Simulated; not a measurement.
Consider the isomerisation: `C#CC(C)C` → `CC#CCC`.

Isolated molecules relaxed with PBE0-D4/def2-TZVP; ΔE leaves out vibrations. CCSD(T)/CBS is the MP2 limit (def2-TZVPP, def2-QZVPP) plus CCSD(T) − MP2 in def2-TZVPP, frozen cores. Functionals use def2-TZVPP. B3LYP here is the variant with VWN-RPA as its local correlation; programs differ in this. HSE06 is defined as in plane-wave codes.

`C#CC(C)C`:

```xyz
13

C    -1.193   -0.241    2.195
C    -0.813   -0.092    1.066
C    -0.327    0.085   -0.297
C     0.611    1.288   -0.389
C     0.347   -1.190   -0.804
H    -1.535   -0.372    3.194
H    -1.200    0.284   -0.930
H     0.934    1.435   -1.422
H     1.497    1.129    0.229
H     0.118    2.199   -0.046
H    -0.333   -2.041   -0.757
H     1.226   -1.424   -0.199
H     0.669   -1.059   -1.840
```

`CC#CCC`:

Cartesian coordinates in Å:
```
C 2.386 -1.091 -0.788
C 1.028 -0.640 -0.545
C -0.099 -0.269 -0.349
C -1.452 0.196 -0.088
C -1.531 1.174 1.082
H 2.485 -2.162 -0.596
H 3.095 -0.569 -0.141
H 2.682 -0.908 -1.824
H -1.849 0.670 -0.992
H -2.096 -0.667 0.109
H -1.168 0.710 2.000
H -0.919 2.058 0.889
H -2.561 1.498 1.243
```

```csv
level,ΔE (kJ/mol)
B3LYP-D4,-21.4
r2SCAN0-D4,-21.6
ωB97X-V,-17.9
B3LYP,-26.2
HSE06,-26.1
HF/def2-SVP,-26.3
HF/def2-TZVPP,-22.8
SCS-MP2/def2-TZVPP,-13.7
```

(1) What does CCSD(T)/CBS give? (Best estimate.)

(2) What do rigid-rotor, harmonic-oscillator terms from PBE0-D4/def2-TZVP frequencies (298.15 K, 1 bar) make of the CCSD(T)/CBS value? (An estimate is asked.)

Largest T1 diagnostic among the species: 0.010.

## Answers

(1) The program gave: -13.0 kJ/mol. The listed levels differ from it by -8.4, -8.6, -4.9, -13.2, -13.1, -13.3, -9.8, -0.7 kJ/mol.

(2) The calculation gave: ΔZPE = +0.6 kJ/mol, ΔH = -10.9 kJ/mol, ΔS = 25 J/(mol·K), ΔG = -18.4 kJ/mol. Modes under 50 cm⁻¹ make the entropy rough.

In def2-TZVPP, CCSD(T) changes the Hartree–Fock value by +9.9 kJ/mol (the triples alone add +1.4 kJ/mol) and MP2 changes it by +9.9 kJ/mol. From BLYP to BHLYP (50 % exact exchange), in def2-TZVPP and without D4, ΔE moves by +3.5 kJ/mol. The D4 term adds +4.7 kJ/mol with B3LYP and +2.5 kJ/mol with PBE0; it sums over pairs of atoms, weighted by their polarisabilities, and B3LYP, whose exchange is more repulsive, gets the larger term.

CCSD(T)/CBS has its own doubt, a few kJ/mol and more with outer-core shells, so smaller differences from it don't rank the levels.

Wall-clock times of runs on species here (13 atoms): PBE0-D4/def2-TZVPP single point (2 runs), 2.1 to 2.8 s each; B3LYP-D4/def2-TZVPP single point (2 runs), 3.5 to 4.6 s each; CCSD(T)/def2-SVP single point (2 runs), 4.6 to 6 s each; PBE0-D4/def2-TZVP relaxation (2 runs), 17 to 20 s each; MP2/def2-QZVPP single point (2 runs), 20 to 35 s each; PBE0-D4/def2-TZVP vibrational analysis (2 runs), 2.7 min each. They ran on 4 threads of Arm Neoverse V1 or Intel Xeon Platinum 8488C. The hosts were shared, and the program was a development build.
